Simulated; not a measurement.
Spin states of AlH, started from a rough parent molecule geometry. Each multiplicity (1, 3) was relaxed separately from this start (or a copy with other small noise):

```xyz
2

Al     0.4625     0.1301    -0.6569
H     -0.4625    -0.1301     0.6569
```

Charge 0. Energies are electronic, without zero-point terms. Runs at multiplicity 5 are not shown (unconverged, doubtful or too high), so this orders the listed states alone. The multiplicity alone is fixed; the spatial state is the one that the search reached.

Give the order of the spin states from CAM-B3LYP/def2-TZVP (unrestricted).

Singlet < triplet. The singlet lies lowest; the triplet follows 43.5 kcal/mol above it.

```tsv
state	ΔE (kcal/mol)	<S²>	point group	bonding	Hessian
singlet	0.0	0.00	C∞v	same bonds	minimum
triplet	43.5	2.00	C∞v	same bonds	minimum
```

- singlet: Bonds (Å): Al1–H2 1.654.
- triplet: Bonds (Å): Al1–H2 1.599.
